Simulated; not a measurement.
The input, for the program:

```yaml
crystal:
  periodic: [false, false, false]
  atoms:
    - {symbol: Ga, position_ang: [0.003578, 0.029042, -0.046203]}
    - {symbol: H, position_ang: [-0.161296, -1.467909, -0.530387]}
    - {symbol: H, position_ang: [0.320743, -0.242892, 1.854087]}
    - {symbol: H, position_ang: [-0.406985, -0.298161, 1.872301]}
basis:
  gaussian: {orbitals: cc-pVDZ}
magnetization: {spin_polarized: true, initial_magnetization: 2}
hamiltonian: {xc: hf}
scf: {lower_state_search: full}
output: {orbitals: {seedname: orbitals}}
```

```sh
$ dft run in.yaml --threads 1 --pin off --events-out ev --progress --plain --max-ram 2393MiB
```

Log:

```
450 factors; integrals over basis functions are off by at most 1.2e-3 eV
mean field evaluation 1: about -52376.5502 eV, gradient 7.3e0 eV
mean field evaluation 2: about -52376.5536 eV, gradient 7.3e0 eV
mean field evaluation 4: about -52377.5032 eV, gradient 9.4e-1 eV
mean field evaluation 8: about -52377.5422 eV, gradient 8.5e-4 eV
mean field evaluation 16: about -52374.5105 eV, gradient 3.9e0 eV
mean field evaluation 32: about -52377.5294 eV, gradient 4.4e-1 eV
mean field -52377.54213136 eV, -1924.8391705541 hartree, gradient 2.2e-5 eV, S^2 2.006489; 2 other end points of the search recorded, 0 dependent functions left out
reference -52377.54213136 eV, -1924.8391705541 hartree; 18, 16 occupied and 24, 26 virtual orbitals, 450 factors
Total energy: -52377.54213136 eV, -1924.8391705541 hartree
```

Ran on 1 thread of Intel Xeon Platinum 8488C, shared host: 0.51 s wall, 0.25 GiB peak host memory.
